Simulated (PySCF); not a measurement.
# SiH2S (SMILES [SiH]S): QCISD(T)/STO-6G

What is the energy change on altering one bond length of SiH2S at QCISD(T)/STO-6G? Input form: a Python script.

Program for the calculation: PySCF 2.14.0.

10 further runs of the same task are left out: 1 that didn't finish, 9 set aside as unsound or not needed.

**1. The system as given**

SiH2S: 4 atoms, total charge 0, spin state singlet. SMILES: `[SiH]S`. The coordinates come from a PBE0-D4/def2-TZVP relaxation.

Bond lengths: Si1–S2 2.115 Å, Si1–H3 1.525 Å, S2–H4 1.346 Å. Angles: Si1–S2–H4 97.5°, S2–Si1–H3 89.3°.

**2. A single-point energy at QCISD(T)/STO-6G**

The input, job.py:

```python
from pyscf import gto, scf, cc

molecule = gto.M(
    atom='''
Si  -0.262800  -1.074400   0.161100
S    0.190500   0.958800  -0.206600
H    1.017500  -1.190800   0.981400
H   -0.889700   1.246000  -0.956200
''',
    basis='sto-6g',
    max_memory=1860,
    verbose=4,
    spin=0,
)

mf = scf.RHF(molecule)
mf.conv_tol = 1e-10
mf.kernel()
if not mf.converged:
    mf = mf.newton().run(mf.mo_coeff, mf.mo_occ)

mycc = cc.QCISD(mf, frozen=10)
mycc.kernel()
e_t = mycc.qcisd_t()
energy = mycc.e_tot + e_t
print(f'total energy: {energy:.8f} hartree')
```

The run is started by

```bash
OMP_NUM_THREADS=1 python job.py
```

The log of the run:

```text
PySCF version 2.14.0

[INPUT] num. atoms = 4
[INPUT] num. electrons = 32
[INPUT] charge = 0
[INPUT] spin (= nelec alpha-beta = 2S) = 0
[INPUT] symmetry False subgroup None
[INPUT] Mole.unit = angstrom
[INPUT] Symbol           X                Y                Z      unit          X                Y                Z       unit  Magmom
[INPUT]  1 Si    -0.262800000000  -1.074400000000   0.161100000000 AA   -0.496620025536  -2.030321748233   0.304434878667 Bohr   0.0
[INPUT]  2 S      0.190500000000   0.958800000000  -0.206600000000 AA    0.359992826730   1.811869408233  -0.390417417335 Bohr   0.0
[INPUT]  3 H      1.017500000000  -1.190800000000   0.981400000000 AA    1.922796331745  -2.250285869132   1.854577218648 Bohr   0.0
[INPUT]  4 H     -0.889700000000   1.246000000000  -0.956200000000 AA   -1.681289333026   2.354598751208  -1.806956120309 Bohr   0.0

nuclear repulsion = 73.3930779719357
number of shells = 12
number of NR pGTOs = 120
number of NR cGTOs = 20
basis = sto-6g
ecp = {}

******** <class 'pyscf.scf.hf.RHF'> ********
method = RHF
initial guess = minao
damping factor = 0
level_shift factor = 0
DIIS = <class 'pyscf.scf.diis.CDIIS'>
diis_start_cycle = 1
diis_space = 8
diis_damp = 0
SCF conv_tol = 1e-10
SCF conv_tol_grad = None
SCF max_cycles = 50
direct_scf = True
direct_scf_tol = 1e-13
Set gradient conv threshold to 1e-05
Initial guess from minao.
init E= -684.710439039041
  HOMO = -0.180922865394712  LUMO = 0.0635283139808878  gap/eV = 6.65186
cycle= 1 E= -685.141901189243  delta_E= -0.431  |g|= 0.246  |ddm|= 2.39
  HOMO = -0.214532376445346  LUMO = 0.201557536094256  gap/eV = 11.32238
cycle= 2 E= -685.169800006368  delta_E= -0.0279  |g|= 0.0667  |ddm|= 0.615
  HOMO = -0.220718264783773  LUMO = 0.223128193351733  gap/eV = 12.07768
cycle= 3 E= -685.172292162245  delta_E= -0.00249  |g|= 0.0145  |ddm|= 0.149
  HOMO = -0.225833374966226  LUMO = 0.218178167724372  gap/eV = 12.08217
cycle= 4 E= -685.172496769734  delta_E= -0.000205  |g|= 0.00484  |ddm|= 0.0476
  HOMO = -0.225688970502803  LUMO = 0.218812509067832  gap/eV = 12.09550
cycle= 5 E= -685.172534651791  delta_E= -3.79e-05  |g|= 0.00107  |ddm|= 0.0263
  HOMO = -0.22560803849364  LUMO = 0.219003099305924  gap/eV = 12.09849
cycle= 6 E= -685.172536523836  delta_E= -1.87e-06  |g|= 0.000193  |ddm|= 0.00596
  HOMO = -0.225603824068784  LUMO = 0.218990940937604  gap/eV = 12.09804
cycle= 7 E= -685.172536574344  delta_E= -5.05e-08  |g|= 2.01e-05  |ddm|= 0.00102
  HOMO = -0.225600870048303  LUMO = 0.21899309311223  gap/eV = 12.09802
cycle= 8 E= -685.17253657473  delta_E= -3.86e-10  |g|= 2.67e-06  |ddm|= 7.85e-05
  HOMO = -0.225600944120674  LUMO = 0.2189928561343  gap/eV = 12.09801
cycle= 9 E= -685.172536574736  delta_E= -5.8e-12  |g|= 3.6e-07  |ddm|= 1.05e-05
  HOMO = -0.225600955345721  LUMO = 0.218992872381289  gap/eV = 12.09801
Extra cycle  E= -685.172536574736  delta_E= -7.96e-13  |g|= 1.33e-07  |ddm|= 9.85e-07
converged SCF energy = -685.172536574736

******** <class 'pyscf.cc.qcisd.QCISD'> ********
QCISD nocc = 6, nmo = 10
frozen orbitals 10
max_cycle = 50
direct = 0
conv_tol = 1e-07
conv_tol_normt = 1e-05
diis_space = 6
diis_start_cycle = 0
diis_start_energy_diff = 1e+09
Init t2, MP2 energy = -685.231086480283  E_corr(MP2) -0.0585499055470009
Init E_corr(QCISD) = -0.0585499055470126
cycle = 1  E_corr(QCISD) = -0.0723643028929544  dE = -0.0138143973  norm(t1,t2) = 0.0631677
cycle = 2  E_corr(QCISD) = -0.0791289720998103  dE = -0.00676466921  norm(t1,t2) = 0.0261233
cycle = 3  E_corr(QCISD) = -0.0824050580368638  dE = -0.00327608594  norm(t1,t2) = 0.0146485
cycle = 4  E_corr(QCISD) = -0.0839082808002691  dE = -0.00150322276  norm(t1,t2) = 0.00597348
cycle = 5  E_corr(QCISD) = -0.0837382041880604  dE = 0.000170076612  norm(t1,t2) = 0.0026277
cycle = 6  E_corr(QCISD) = -0.0837793643577926  dE = -4.11601697e-05  norm(t1,t2) = 0.000578054
cycle = 7  E_corr(QCISD) = -0.0837671463202523  dE = 1.22180375e-05  norm(t1,t2) = 0.00013109
cycle = 8  E_corr(QCISD) = -0.0837723269117153  dE = -5.18059146e-06  norm(t1,t2) = 4.27088e-05
cycle = 9  E_corr(QCISD) = -0.0837721183269398  dE = 2.08584776e-07  norm(t1,t2) = 1.42227e-05
cycle = 10  E_corr(QCISD) = -0.083772548461848  dE = -4.30134908e-07  norm(t1,t2) = 4.76208e-06
cycle = 11  E_corr(QCISD) = -0.0837723648630098  dE = 1.83598838e-07  norm(t1,t2) = 1.17919e-06
cycle = 12  E_corr(QCISD) = -0.0837723350631508  dE = 2.9799859e-08  norm(t1,t2) = 2.75256e-07
QCISD converged
E(QCISD) = -685.2563089097995  E_corr = -0.08377233506315085
QCISD(T) correction = -0.00171043687268485
total energy: -685.25801935 hartree
```

It took 1.1 s on 1 thread of Intel Xeon Platinum 8259CL at 2.50GHz (Skylake/Cascade Lake), shared host; peak memory 0.1 GiB.

**3. The distorted shape at the same level**

The input, input.xyz:

```xyz
4

Si    -1.799170    -0.934719    -0.823266
S     -1.345870     1.098481    -1.190966
H      1.017500    -1.190800     0.981400
H     -2.426070     1.385681    -1.940566
```

The input, input.py:

```python
from pyscf import gto, scf, cc

mol = gto.M(
    atom='input.xyz',
    spin=0,
    basis='sto-6g',
    verbose=3,
    max_memory=1860,
)

mf = scf.RHF(mol)
mf.conv_tol = 1e-10
mf.kernel()
if not mf.converged:
    mf = mf.newton().run(mf.mo_coeff, mf.mo_occ)

mycc = cc.QCISD(mf, frozen=10)
mycc.kernel()
e_t = mycc.qcisd_t()
etot = mycc.e_tot + e_t
print('Final energy', etot)
```

The run is started by

```bash
OMP_NUM_THREADS=1 python input.py
```

The log of the run:

```text
converged SCF energy = -684.870154208387
E(QCISD) = -685.1020600707168  E_corr = -0.2319058623295409
QCISD(T) correction = -0.00162361509597887
Final energy -685.1036836858127
```

It took 1.2 s on 1 thread of Intel Xeon Platinum 8259CL at 2.50GHz (Skylake/Cascade Lake), shared host; peak memory 0.1 GiB.

**4. Outcome**

At QCISD(T)/STO-6G, 10 core orbitals frozen:

| quantity | value |
| --- | --- |
| first shape: total energy | -685.25802 Eh |
| first shape: dipole moment (Hartree–Fock density) | 1.25 D |
| first shape: HOMO energy (Hartree–Fock orbitals) | -6.14 eV |
| first shape: LUMO energy (Hartree–Fock orbitals) | 5.96 eV |
| first shape: HOMO–LUMO gap (Hartree–Fock orbitals) | 12.10 eV |
| first shape: correlation energy (10 core orbitals frozen) | -85.5 mEh |
| first shape: (T) correction | -1.71 mEh |
| first shape: T1 diagnostic | 0.025 |
| distorted shape: total energy | -685.10368 Eh |
| distorted shape: dipole moment (Hartree–Fock density) | 5.64 D |
| distorted shape: HOMO energy (Hartree–Fock orbitals) | -2.24 eV |
| distorted shape: LUMO energy (Hartree–Fock orbitals) | 3.38 eV |
| distorted shape: HOMO–LUMO gap (Hartree–Fock orbitals) | 5.62 eV |
| distorted shape: correlation energy (10 core orbitals frozen) | -233.5 mEh |
| distorted shape: (T) correction | -1.62 mEh |
| distorted shape: T1 diagnostic | 0.083 |
| energy change with the Si1–H3 bond stretched from 1.525 to 3.355 Å | 4.200 eV |

**Reading.** One bond (distorted shape) is far stretched, which a spin-restricted single reference describes badly; perturbation theory on it can break down and give far too much correlation. With the Si1–H3 bond stretched from 1.525 to 3.355 Å the energy rises by 4.20 eV (97 kcal/mol). The first shape isn't relaxed at this level, so the change isn't measured from a minimum. A restricted reference can't describe the breaking bond well at this length. The minimal basis adds a large error of its own. The T1 diagnostic (first shape) of 0.025 is above the customary mark for such species, so a single reference may not serve. The triples (first shape) make up 2.0 % of the correlation energy. The T1 diagnostic (distorted shape) of 0.083 is above the customary mark for such species, so a single reference may not serve. Mulliken charges (distorted shape) of the mean-field density run from -0.33 on H3 to +0.46 on Si1.
